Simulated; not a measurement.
The input, for the program:

```yaml
crystal:
  periodic: [false, false, false]
  atoms:
    - {symbol: As, position_ang: [0.000000, 0.000000, 0.000000]}
    - {symbol: Be, position_ang: [0.000000, 0.000000, 4.563000]}
basis:
  gaussian: {orbitals: def2-TZVP, fitting: {mean_field: def2-universal-jkfit}}
total_charge: 1
magnetization: {spin_polarized: false, initial_magnetization: 2}
correlation: {method: ccsd, electrons: outside_noble_gas}
output: {forces: true}
```

```sh
$ dft run in.yaml --threads 1 --pin off --events-out ev --progress --plain --max-ram 2393MiB
```

The program prints:

```
317 factors; integrals over basis functions are off by at most 3.4e0 eV
mean field evaluation 1: about -61182.1144 eV, gradient 9.2e0 eV
mean field evaluation 2: about -61182.7302 eV, gradient 6.3e0 eV
mean field evaluation 4: about -61182.8440 eV, gradient 4.0e-1 eV
mean field evaluation 8: about -61182.1144 eV, gradient 9.2e0 eV
mean field evaluation 16: about -61182.6142 eV, gradient 1.6e-4 eV
mean field evaluation 32: about -61182.8467 eV, gradient 7.1e-2 eV
mean field evaluation 64: about -61182.8235 eV, gradient 1.2e0 eV
mean field evaluation 96: about -61182.6142 eV, gradient 6.5e-3 eV
mean field evaluation 128: about -61181.7194 eV, gradient 4.0e-4 eV
mean field evaluation 160: about -61181.4855 eV, gradient 6.3e-1 eV
...
mean field -61182.84683282 eV, -2248.4281498832 hartree, gradient 2.5e-6 eV, S^2 2.000000; 13 other end points of the search recorded, 0 dependent functions left out
...
determinant -61182.84683282 eV, -2248.4281498832 hartree, with singles and doubles -61186.30529437 eV, -2248.5552460010 hartree
determinant -61182.61423283 eV, -2248.4196019911 hartree, with singles and doubles -61185.88476051 eV, -2248.5397916666 hartree
determinant -61181.71941856 eV, -2248.3867181734 hartree, with singles and doubles -61184.69911187 eV, -2248.4962198828 hartree
determinant -61181.49348794 eV, -2248.3784153762 hartree, with singles and doubles -61184.54971354 eV, -2248.4907295954 hartree
determinant -61182.84683282 eV, -2248.4281498832 hartree, with singles and doubles -61186.46011334 eV, -2248.5609354931 hartree
determinant -61182.61423283 eV, -2248.4196019911 hartree, with singles and doubles -61185.85476074 eV, -2248.5386891952 hartree
determinant -61180.93134956 eV, -2248.3577571717 hartree, with singles and doubles -61186.26897442 eV, -2248.5539112671 hartree
determinant -61180.93134956 eV, -2248.3577571717 hartree, with singles and doubles -61186.46833205 eV, -2248.5612375250 hartree
unrestricted determinant -61184.13165397 eV, -2248.4753661894 hartree, S^2 2.9802
15 core orbitals not correlated: weight in the atoms' cores, before any rotation towards them, 1.000 or more for the frozen orbitals, at most 0.000 for the correlated occupied ones
reference -61182.84683282 eV, -2248.4281498832 hartree; 4, 2 occupied and 48, 50 virtual orbitals, 317 factors
second order -2.40319796 eV of doubles, -0.07837335 eV of singles
...
cycle   5  -3.61328218 eV  change   -6.9e-7 eV  update   1.1e-6
cycle   6  -3.61328258 eV  change   -4.0e-7 eV  update   1.0e-6
cycle   7  -3.61328307 eV  change   -4.9e-7 eV  update   8.3e-7
cycle   8  -3.61328374 eV  change   -6.7e-7 eV  update   5.6e-7
cycle   9  -3.61328411 eV  change   -3.7e-7 eV  update   4.3e-7
cycle  10  -3.61328424 eV  change   -1.3e-7 eV  update   2.8e-7
cycle  11  -3.61328446 eV  change   -2.2e-7 eV  update   1.7e-7
cycle  12  -3.61328448 eV  change   -1.9e-8 eV  update   1.3e-7
cycle  13  -3.61328452 eV  change   -4.0e-8 eV  update   9.2e-8
cycle  14  -3.61328458 eV  change   -5.2e-8 eV  update   6.4e-8
the calculation of the forces begins
Total energy: -61186.46011740 eV, -2248.5609356422 hartree
Atom 0 at     0.000000     0.000000     0.000000 Å, force    -0.000000    -0.000000     0.245505 eV/Å
Atom 1 at     0.000000     0.000000     4.563000 Å, force     0.000000     0.000000    -0.245505 eV/Å
Dipole moment:    -0.000000    -0.000000     3.434310 e Å
```

Forces (eV/Å):
```
As   0.000  0.000  0.246
Be   0.000  0.000 -0.246
```

The T1 diagnostic is 0.342, too large for the energy to be relied on.

Ran on 1 thread of Arm Neoverse V2, shared host: 16 s wall, 0.22 GiB peak host memory.
